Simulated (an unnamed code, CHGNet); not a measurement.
**Cohesive energy of rock-salt SrS: levels of theory against measurement**

Reference value: 4.75 ± 0.03 eV/atom (worked out here from tabulated enthalpies at 298 K, copied from a table, unchecked, brought to a static lattice with a Debye model, atoms in their spin–orbit ground levels; inputs from the CRC Handbook).

```tsv
level (code)	value (eV/atom)	cell (Å³/atom)	error (eV/atom)
CHGNet 0.3.0	4.63	27.93	-0.12
LDA (unnamed code)	5.14	25.72	+0.39
PBE (unnamed code)	4.50	27.78	-0.25
PBEsol (unnamed code)	4.80	26.59	+0.05
r²SCAN (unnamed code)	4.84	27.58	+0.09
B3LYP (VWN-RPA form) (unnamed code)	4.24	28.44	-0.51
HSE06 (unnamed code)	4.54	27.48	-0.21
PBE0 (unnamed code)	4.55	27.45	-0.20
Hartree–Fock (unnamed code)	3.58	29.98	-1.17
```

Leaving aside CHGNet 0.3.0 (doubt noted below): Once the reference is moved by up to 0.20 eV/atom (a margin picked here for doubts on the reference and the settings) and values within 0.03 eV/atom count as equal, the nearest can be PBEsol (+0.05 eV/atom), r²SCAN (+0.09 eV/atom), PBE0 (-0.20 eV/atom) or HSE06 (-0.21 eV/atom). Farthest off among them: Hartree–Fock (-1.17 eV/atom).

Free atoms are spin-polarised, in the lowest state found; at levels without +SOC their spin–orbit coupling is left out.  CHGNet 0.3.0: free atoms can lie outside what these potentials were trained on. CHGNet 0.3.0: the energies of CHGNet 0.3.0 can hold anion corrections fitted to measured formation enthalpies. Each level is taken at its own relaxed cell. Cutoffs and k meshes differ between the levels. The unnamed code's density-functional and Hartree–Fock values are scalar-relativistic unless marked +SOC, with PAW data made under PBE.

Machine-learned potentials (CHGNet 0.3.0) are trained on DFT data: a solid inside that data is no test of them.

Differences are worked out from the printed values.

The unnamed code is a quantum-chemistry and plane-wave program.
